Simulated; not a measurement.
Input file:

```yaml
crystal:
  periodic: [false, false, false]
  atoms:
    - {symbol: Al, position_ang: [0.000000, 0.000000, 0.000000]}
    - {symbol: O, position_ang: [0.000000, 0.000000, 5.519000]}
basis:
  gaussian: {orbitals: 6-31G}
magnetization: {spin_polarized: true, initial_magnetization: 1}
correlation: {method: ccsdtq, electrons: outside_noble_gas}
```

```sh
$ dft run in.yaml --threads 1 --pin off --events-out ev --progress --plain --max-ram 2393MiB
```

The program prints:

```
353 factors; integrals over basis functions are off by at most 4.8e-8 eV
mean field evaluation 1: about -8609.8971 eV, gradient 2.0e1 eV
mean field evaluation 2: about -8609.8980 eV, gradient 2.0e1 eV
mean field evaluation 4: about -8610.3388 eV, gradient 1.7e1 eV
mean field evaluation 8: about -8611.7075 eV, gradient 1.4e0 eV
mean field evaluation 16: about -8616.0631 eV, gradient 1.6e-1 eV
mean field evaluation 32: about -8611.7502 eV, gradient 4.5e0 eV
mean field evaluation 64: about -8614.8882 eV, gradient 2.2e-3 eV
mean field evaluation 96: about -8616.0692 eV, gradient 4.7e-5 eV
mean field evaluation 128: about -8616.0692 eV, gradient 6.1e-7 eV
mean field evaluation 160: about -8616.0628 eV, gradient 2.7e-1 eV
...
cycle 290  -2.38956752 eV  change   -6.5e-7 eV  update   7.2e-3
cycle 291  -2.38956735 eV  change    1.7e-7 eV  update   1.0e-2
cycle 292  -2.38956647 eV  change    8.8e-7 eV  update   1.2e-2
cycle 293  -2.38956620 eV  change    2.7e-7 eV  update   1.2e-2
cycle 294  -2.38956621 eV  change   -4.7e-9 eV  update   9.1e-3
cycle 295  -2.38956637 eV  change   -1.6e-7 eV  update   4.6e-3
cycle 296  -2.38956707 eV  change   -6.9e-7 eV  update   6.8e-3
cycle 297  -2.38956702 eV  change    4.2e-8 eV  update   1.1e-2
cycle 298  -2.38956711 eV  change   -8.5e-8 eV  update   6.3e-3
cycle 299  -2.38956773 eV  change   -6.2e-7 eV  update   5.4e-3
Error: not converged in 300 cycles: update norm 2.445e-2, energy change 9.339e-7 eV, smallest ratio of the change in the update to the step in singles and doubles: 2.9e-4
```

The run gave no result to rely on (not converged).

Ran on 1 thread of Arm Neoverse V1, shared host: 7.5 min wall, 0.29 GiB peak host memory.
